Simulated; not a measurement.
# Nudged elastic band run: CH$_{5}$B

Input file:

```yaml
crystal:
  periodic: [false, false, false]
  atoms:
    - { symbol: B, position_ang: [0.250211, -3.3e-05, 0.35] }
    - { symbol: H, position_ang: [-0.029494, -0.217613, 1.489828] }
    - { symbol: C, position_ang: [1.742677, 0.042198, -0.084652] }
    - { symbol: H, position_ang: [2.139227, -0.982508, -0.007795] }
    - { symbol: H, position_ang: [1.933042, 0.388719, -1.10061] }
    - { symbol: H, position_ang: [2.359605, 0.619719, 0.612656] }
    - { symbol: H, position_ang: [-0.644266, 0.14942, -0.424527] }
basis:
  gaussian: { orbitals: def2-mTZVP }
hamiltonian:
  xc: b3lyp
neb:
  order_check: false
  images: 5
  f_tol: 0.03
  max_iterations: 60
  spring: 20.0
  final_atoms:
    - { symbol: B, position_ang: [-1.51552538, 0.02907038, 0.34207663] }
    - { symbol: H, position_ang: [1.3024579, 0.29816639, 0.96000112] }
    - { symbol: C, position_ang: [2.10176109, 0.07478523, 0.25166123] }
    - { symbol: H, position_ang: [2.0325015, -0.96420936, -0.06823538] }
    - { symbol: H, position_ang: [2.01938274, 0.72997344, -0.61540436] }
    - { symbol: H, position_ang: [3.06240408, 0.23926335, 0.73852834] }
    - { symbol: H, position_ang: [-1.25197993, -0.40714743, -0.77372759] }
  initial_path:
    images:
      - { positions_ang: [[0.250211, -3.3e-05, 0.35], [-0.029494, -0.217613, 1.489828], [1.742677, 0.042198, -0.084652], [2.139227, -0.982508, -0.007795], [1.933042, 0.388719, -1.10061], [2.359605, 0.619719, 0.612656], [-0.644266, 0.14942, -0.424527]] }
      - { positions_ang: [[0.16666296, 0.00288735, 0.23480903], [0.20163709, -0.14121303, 1.40170301], [1.75850412, 0.02633325, 0.00615558], [2.12946762, -1.00686083, 0.00267283], [1.84005243, 0.42478593, -0.99794675], [2.42862155, 0.58986673, 0.6660033], [-0.77394376, 0.1041026, -0.47849698]] }
      - { positions_ang: [[0.08311491, 0.00580771, 0.11961805], [0.43276818, -0.06481306, 1.31357801], [1.77433124, 0.01046851, 0.09696315], [2.11970823, -1.03121365, 0.01314066], [1.74706287, 0.46085286, -0.8952835], [2.4976381, 0.56001445, 0.71935059], [-0.90362152, 0.0587852, -0.53246696]] }
      - { positions_ang: [[-0.00043313, 0.00872806, 0.00442708], [0.66389927, 0.0115869, 1.22545302], [1.79015835, -0.00539624, 0.18777073], [2.10994885, -1.05556648, 0.02360849], [1.6540733, 0.49691979, -0.79262025], [2.56665465, 0.53016218, 0.77269789], [-1.03329929, 0.0134678, -0.58643695]] }
      - { positions_ang: [[-0.50546388, 0.01550883, 0.11697693], [0.87675214, 0.1071134, 1.13696905], [1.89402593, 0.02133092, 0.20906756], [2.08413306, -1.02511411, -0.00700613], [1.77584312, 0.57460434, -0.73354829], [2.73190446, 0.4331959, 0.76130804], [-1.10619283, -0.12673728, -0.64886716]] }
      - { positions_ang: [[-1.01049463, 0.02228961, 0.22952678], [1.08960502, 0.2026399, 1.04848508], [1.99789351, 0.04805807, 0.2303644], [2.05831728, -0.99466174, -0.03762076], [1.89761293, 0.65228889, -0.67447632], [2.89715427, 0.33622962, 0.74991819], [-1.17908638, -0.26694235, -0.71129737]] }
      - { positions_ang: [[-1.51552538, 0.02907038, 0.34207663], [1.3024579, 0.29816639, 0.96000112], [2.10176109, 0.07478523, 0.25166123], [2.0325015, -0.96420936, -0.06823538], [2.01938274, 0.72997344, -0.61540436], [3.06240408, 0.23926335, 0.73852834], [-1.25197993, -0.40714743, -0.77372759]] }
```

Launched with:

```bash
$ dft run input.yaml --threads 1 --pin off --max-ram 2048MiB --backend cpu --events-out ev --progress --plain --runs-dir out
```

Output, in part (warnings, iteration lines, the closing report on the highest movable image, with atoms numbered from 0):

```
NEB end point (image 0): max|allowed force component| = 9.751e-3 eV/Å (the criterion of neb.relax_end_points is 1.000e-2)
NEB end point (image 6): max|allowed force component| = 2.345e-2 eV/Å (the criterion of neb.relax_end_points is 1.000e-2)
NEB iter   1: max|band force component| = 9.807e0 eV/Å  barrier→ = 6.5972 eV  barrier← = 2.8600 eV  Δτ_max = 0.1980 Å  (159 SCF iters)
NEB iter   2: max|band force component| = 4.730e0 eV/Å  barrier→ = 5.0375 eV  barrier← = 1.3003 eV  Δτ_max = 0.1712 Å  (135 SCF iters)
NEB iter   3: max|band force component| = 3.908e0 eV/Å  barrier→ = 4.8612 eV  barrier← = 1.1240 eV  Δτ_max = 0.1845 Å  (125 SCF iters)
NEB iter   4: max|band force component| = 2.046e0 eV/Å  barrier→ = 4.6669 eV  barrier← = 0.9297 eV  Δτ_max = 0.1948 Å  (121 SCF iters)
NEB iter   5: max|band force component| = 1.501e0 eV/Å  barrier→ = 4.4672 eV  barrier← = 0.7300 eV  Δτ_max = 0.2000 Å  (125 SCF iters)
NEB iter   6: max|band force component| = 8.340e-1 eV/Å  barrier→ = 4.3506 eV  barrier← = 0.6134 eV  Δτ_max = 0.1830 Å  (115 SCF iters)
NEB iter   7: max|band force component| = 6.124e-1 eV/Å  barrier→ = 4.2603 eV  barrier← = 0.5232 eV  CI = image 3  Δτ_max = 0.1684 Å  (120 SCF iters)
NEB iter   8: max|band force component| = 4.792e-1 eV/Å  barrier→ = 4.2757 eV  barrier← = 0.5385 eV  CI = image 3  Δτ_max = 0.0840 Å  (114 SCF iters)
NEB iter   9: max|band force component| = 1.645e-1 eV/Å  barrier→ = 4.2606 eV  barrier← = 0.5234 eV  CI = image 3  Δτ_max = 0.0250 Å  (112 SCF iters)
NEB iter  10: max|band force component| = 1.190e-1 eV/Å  barrier→ = 4.2581 eV  barrier← = 0.5209 eV  CI = image 3  Δτ_max = 0.0629 Å  (114 SCF iters)
NEB iter  11: max|band force component| = 1.495e-1 eV/Å  barrier→ = 4.2572 eV  barrier← = 0.5200 eV  CI = image 3  Δτ_max = 0.0253 Å  (111 SCF iters)
NEB iter  12: max|band force component| = 2.290e-1 eV/Å  barrier→ = 4.2569 eV  barrier← = 0.5197 eV  CI = image 3  Δτ_max = 0.0127 Å  (109 SCF iters)
NEB iter  13: max|band force component| = 7.860e-2 eV/Å  barrier→ = 4.2558 eV  barrier← = 0.5186 eV  CI = image 3  Δτ_max = 0.0030 Å  (105 SCF iters)
NEB iter  14: max|band force component| = 2.417e-2 eV/Å  barrier→ = 4.2557 eV  barrier← = 0.5185 eV  CI = image 3  Δτ_max = 0.0000 Å  (204 SCF iters)
Total energy: -1790.78357130 eV, -65.8100824086 hartree
Atom 0 at    -0.355415     0.067205     0.457198 Å, force    -0.002757     0.005172     0.005811 eV/Å
Atom 1 at     0.767298     0.304365     1.021079 Å, force    -0.003502    -0.001006    -0.003426 eV/Å
Atom 2 at     1.731109     0.017106     0.106206 Å, force     0.013718    -0.005953     0.001669 eV/Å
Atom 3 at     1.823516    -1.031142    -0.163334 Å, force    -0.001501     0.001882    -0.001500 eV/Å
Atom 4 at     1.768497     0.667698    -0.762696 Å, force    -0.003876     0.001125     0.000814 eV/Å
Atom 5 at     2.488961     0.298579     0.836141 Å, force    -0.002981     0.001246    -0.000589 eV/Å
Atom 6 at    -0.472964    -0.323908    -0.659693 Å, force     0.000899    -0.002466    -0.002779 eV/Å
Dipole moment:     0.444684    -0.073578    -0.256923 e Å
```

The forces met the threshold. Neighbouring images differ by up to 2.7 eV, so the band resolves the path poorly. Another band between the same ends (5 images) ends at a top of the same energy, where a vibrational analysis finds 1 clearly imaginary mode. The orbitals stay closed-shell, which can raise the energy where a bond breaks towards radicals; this wasn't checked here.

Final band (atoms are numbered from 1 in the order of the input):

```tsv
image	path coordinate (Å)	energy (eV)	B1–H2 (Å)	B1–C3 (Å)	H2–C3 (Å)
0	0.00	0.00	1.19	1.56	2.38
1	0.70	0.00	1.19	1.55	2.41
2	1.39	1.56	1.13	1.62	1.86
3	2.09	4.26	1.28	2.12	1.36
4	2.68	3.84	1.82	2.65	1.12
5	3.28	3.75	2.39	3.17	1.09
6	3.87	3.74	2.90	3.62	1.09
```

Run time: 78 s on 1 thread of Arm Neoverse V1 (shared host), peak memory 0.095 GiB.
